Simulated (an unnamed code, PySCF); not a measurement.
Data sheet of CCl3 (SMILES Cl[C](Cl)Cl, multiplicity 2)

```json
[
 {"quantity": "dipole moment", "value": "0.10 D", "level": "B3LYP/def2-TZVPD, PySCF", "conditions": "[1]"},
 {"quantity": "dipole moment", "value": "0.13 D", "level": "PBE/def2-TZVPD, PySCF", "conditions": "[2]"},
 {"quantity": "dipole moment", "value": "0.10 D", "level": "PBE0/def2-TZVPD, PySCF", "conditions": "[2]"},
 {"quantity": "mean static polarisability", "value": "57.7 bohr³", "level": "B3LYP/def2-TZVPD, PySCF", "conditions": "[1]"},
 {"quantity": "mean static polarisability", "value": "60.1 bohr³", "level": "PBE/def2-TZVPD, PySCF", "conditions": "[2]"},
 {"quantity": "mean static polarisability", "value": "57.1 bohr³", "level": "PBE0/def2-TZVPD, PySCF", "conditions": "[2]"},
 {"quantity": "atomisation energy", "value": "245.3 kcal/mol", "level": "CCSD(T)/CBS(cc-pV(T+d)Z,cc-pV(Q+d)Z) + [CCSDT(Q) - CCSD(T)]/cc-pV(D+d)Z + core + X2C, the unnamed code", "conditions": "[3]"}
]
```

[1] gas phase, geometry PBE0-D3(BJ)/def2-SVP. [2] gas phase, geometry B3LYP-D3(BJ)/def2-SVP. [3] electronic, to ground-state atoms. No spin-orbit coupling.

Levels differ between rows, so values are not all on one footing.

The unnamed code is a program for electronic structure.
